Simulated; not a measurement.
HS, SMILES `[SH+]` (charge 1, multiplicity 3).

Z-matrix (Å, degrees):
```
S
H 1 1.3711
```
Charge +1, spin multiplicity 3.

Frozen-core energies in cc-pVDZ from the program at a geometry from B3LYP-D3(BJ)/def2-TZVP; the HF reference has <S^2> = 2.02 and the T1 diagnostic is 0.012.

| level | energy (Ha) |
|---|---|
| HF | -397.75255 |
| MP2 | -397.84041 |
| CCSD | -397.86331 |

Q: Estimate the energies of CCSD(T), CCSDT, CCSDT(Q) and full CI, and give each level's error against full CI.

A: 
```csv
level,energy (Ha),error against full CI (mHa)
MP2,-397.84041,25.28
CCSD,-397.86331,2.38
CCSD(T),-397.86518,0.51
CCSDT,-397.86562,0.07
CCSDT(Q),-397.86570,-0.01
full CI,-397.86569,0.00
```
